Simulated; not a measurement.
# AlH3NO: composite energy at a relaxed geometry

The task is a composite energy at a relaxed geometry, for AlH3NO. SMILES: [NH2][Al][OH].

Computed with an electronic-structure code through its Python package. The levels of theory stand in the script.

**1. The system**

Bond lengths: N1–Al2 1.850 Å, Al2–O3 1.810 Å, N1–H4 1.010 Å, N1–H5 1.094 Å, O3–H6 1.018 Å. Angles: N1–Al2–O3 118.9°, Al2–N1–H4 107.2°, Al2–N1–H5 108.2°, H4–N1–H5 102.7°, Al2–O3–H6 105.1°.

The script holds or builds the structure itself.

**2. The script**

composite.py

```python
# -*- coding: utf-8 -*-
"""A composite energy for AlH3NO: DFT geometry, MP2 basis limit, coupled-cluster correction."""

import itertools

import dft as az
from ase.data import atomic_numbers, covalent_radii
import numpy as np

GEOMETRY = """
N    -1.10300    0.13890   -0.46320
Al    0.69360   -0.28970   -0.36720
O     1.40350   -0.72860    1.23940
H    -1.51720   -0.46200   -1.16140
H    -1.19450    1.13120   -0.91400
H     1.75960    0.14610    1.62020
"""

system = az.Crystal.molecule()
for line in GEOMETRY.strip().splitlines():
    symbol, *xyz = line.split()
    system = system.atom(symbol, [float(v) for v in xyz])

calculation = (
    system.calculation()
    .basis(gaussian="def2-SVP")
    .functional("pbe0", dispersion="d4")
    .spin("collinear", total=1)
    .accuracy("medium")
    .scf(lower_state_search="off")
)
symbols = [site.symbol for site in system.cartesian_sites]
start = np.array([site.position_ang for site in system.cartesian_sites], dtype=float)
data = calculation.relax(force_tolerance=0.01).run(threads=1, pin="off").report
end = np.array(data["positions_ang"])
# pairs closer than 1.2 times the sum of covalent radii, before or after
radius = [covalent_radii[atomic_numbers[s]] for s in symbols]
span = lambda where, i, j: np.linalg.norm(where[i] - where[j])
bonded = [(i, j) for i, j in itertools.combinations(range(len(symbols)), 2) if min(span(start, i, j), span(end, i, j)) < 1.2 * (radius[i] + radius[j])]
print("pair        before    after (A)")
for i, j in bonded:
    print(f"{symbols[i]}{i}-{symbols[j]}{j}".ljust(10), f"{span(start, i, j):8.4f} {span(end, i, j):8.4f}")

minimum = az.Crystal.molecule()
for symbol, place in zip(symbols, end):
    minimum = minimum.atom(symbol, place.tolist())
at_minimum = minimum.calculation().spin("collinear", total=1)
# MP2 extrapolated to the basis limit, plus the small-basis difference CCSD(T) - MP2
level = lambda method, basis: at_minimum.basis(gaussian=basis).correlation(method).run(threads=1, pin="off").report
small, large, cluster = level("mp2", "cc-pVDZ"), level("mp2", "cc-pVTZ"), level("ccsd_t", "cc-pVDZ")
corr = lambda each: (each["free_energy_ev"] - each["reference_energy_ev"]) / 27.211386246
mp2_limit = (27 * corr(large) - 8 * corr(small)) / 19
pieces = {"HF / cc-pVTZ": large["reference_energy_ev"] / 27.211386246, "MP2 correlation, DZ-TZ limit": mp2_limit, "CCSD(T) - MP2 / cc-pVDZ": corr(cluster) - corr(small)}
for name, value in pieces.items():
    print(f"{name:32s} {value:14.6f} Ha")
print(f"{'sum':32s} {sum(pieces.values()):14.6f} Ha")
print("T1 diagnostic", round(cluster["correlation"]["coupled_cluster"]["t1_diagnostic"], 4))
```

**3. Launch**

Command:

```
$ python composite.py
```

Standard output:

```text
pair        before    after (A)
N0-Al1       1.8495   1.7742
N0-H3        1.0100   1.0156
N0-H4        1.0937   1.0129
Al1-O2       1.8105   1.7151
O2-H5        1.0183   0.9587
HF / cc-pVTZ                        -373.106024 Ha
MP2 correlation, DZ-TZ limit          -0.566015 Ha
CCSD(T) - MP2 / cc-pVDZ               -0.028588 Ha
sum                                 -373.700628 Ha
T1 diagnostic 0.0168
```

Wall time 27 s (1 thread of Arm Neoverse V2, shared host); peak memory 0.31 GiB.

**4. The relaxation of run 0, step by step**

Step by step:

```
step  E - E(step 1) (eV)  largest force component (eV/Å)
   1              0.0000                          2.5418
   2             -0.2317                          1.2724
   3             -0.3582                          0.7468
   4             -0.4586                          1.0644
   5             -0.5690                          1.4119
   6             -0.7064                          0.6152
   7             -0.7721                          0.2346
   8             -0.7798                          0.2215
   9             -0.7786                          0.4932
  10             -0.7844                          0.1020
  11             -0.7854                          0.0326
  12             -0.7855                          0.0103
  13             -0.7855                          0.0021
```

Step 1 is the start. Step 9 was tried and not accepted.

Before: Bond lengths: N1–Al2 1.850 Å, Al2–O3 1.810 Å, N1–H4 1.010 Å, N1–H5 1.094 Å, O3–H6 1.018 Å. Angles: N1–Al2–O3 118.9°, Al2–N1–H4 107.2°, Al2–N1–H5 108.2°, H4–N1–H5 102.7°, Al2–O3–H6 105.1°.

After: Bond lengths: N1–Al2 1.774 Å, Al2–O3 1.715 Å, N1–H4 1.016 Å, N1–H5 1.013 Å, O3–H6 0.959 Å. Angles: N1–Al2–O3 116.6°, Al2–N1–H4 124.1°, Al2–N1–H5 125.3°, H4–N1–H5 110.6°, Al2–O3–H6 123.1°.

Run 0 is this relaxation; the runs after it count from 1.

**5. The runs side by side**

From the records of these 3 runs:

| run | basis | method | energy (eV) | <S²> | iterations in all | CPU time (s) |
| --- | --- | --- | --- | --- | --- | --- |
| 1 | cc-pVDZ | mp2 | -10161.9954 | 0.75 | 12 | 0.41 |
| 2 | cc-pVTZ | mp2 | -10166.8720 | 0.75 | 12 | 1.8 |
| 3 | cc-pVDZ | ccsd_t | -10162.7733 | 0.75 | 76 | 4.6 |

**6. Summary of results**

```
        quantity           value
   T1 diagnostic          0.0168
composite energy  -373.700628 Ha
   runs compared               3
```

**Reading.** In CPU time, run 3 cost about 11 times as much as run 1. A T1 diagnostic under about 0.02 supports a single-reference treatment, as here. Run 0: The relaxation took 11 moves; the largest shift is 0.957 Å, of atom 2 (Al). So large a move can change the bonding: the results belong to the relaxed structure. The sum leaves out core correlation, relativity, the Hartree-Fock basis error and zero-point energy; a DZ-TZ extrapolation is rough. The run takes the species as open-shell (spin multiplicity 2), which needn't be its ground state. Inner cores stay frozen, so this is valence correlation. For Al to Cl the sets with a tight d function, cc-pV(X+d)Z, are usual. An extrapolation from small basis sets is rough.
